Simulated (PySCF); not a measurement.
Isomers of C2H2ClF, mass 79.983 u with the commonest isotopes. The calculation used PBE0-D3(BJ)/def2-SVP geometry optimisation, gas phase in PySCF. One conformer each, none proved a minimum here; rigid rotors.

Question: Order these by rotational constant C, largest first.
A. cis-1-chloro-2-fluoroethylene, `F/C=C\Cl`
B. 1-chloro-1-fluoroethylene, `C=C(F)Cl`
C. trans-1-chloro-2-fluoroethylene (`C(=C\F)/Cl`)

Answer: B (3459 MHz), A (3035 MHz), C (2362 MHz).

Question: Order these by rotational constant A, largest first.
A. cis-1-chloro-2-fluoroethylene (`F/C=C\Cl`)
B. `F/C=C/Cl` (trans-1-chloro-2-fluoroethylene)
C. 1-chloro-1-fluoroethylene (`C=C(F)Cl`)

Answer: B (54624 MHz), A (16709 MHz), C (10715 MHz).

Question: Order these by rotational constant B, smallest first.
A. `F/C=C\Cl` (cis-1-chloro-2-fluoroethylene)
B. trans-1-chloro-2-fluoroethylene (`C(/F)=C\Cl`)
C. 1-chloro-1-fluoroethylene, `C=C(F)Cl`

Answer: B (2469 MHz), A (3708 MHz), C (5107 MHz).

```tsv
SMILES	point group	Ia (u·Å²)	Ib (u·Å²)	Ic (u·Å²)	κ	μa (D)	μb (D)	μc (D)
C=C(F)Cl	Cs	47.17	98.96	146.13	-0.55	0.42	1.07	0.00
F/C=C/Cl	Cs	9.25	204.71	213.96	-1.00	0.08	0.17	0.00
F/C=C\Cl	Cs	30.25	136.28	166.52	-0.90	0.70	1.94	0.00
```

Time and hardware: 3 timed runs behind this (PBE0-D3(BJ)/def2-SVP geometry optimisation; inputs of 6 atoms) needed 8.1 to 17 s of wall time each, on one thread of Arm Neoverse V1 (where recorded). Some hosts were shared with other jobs.
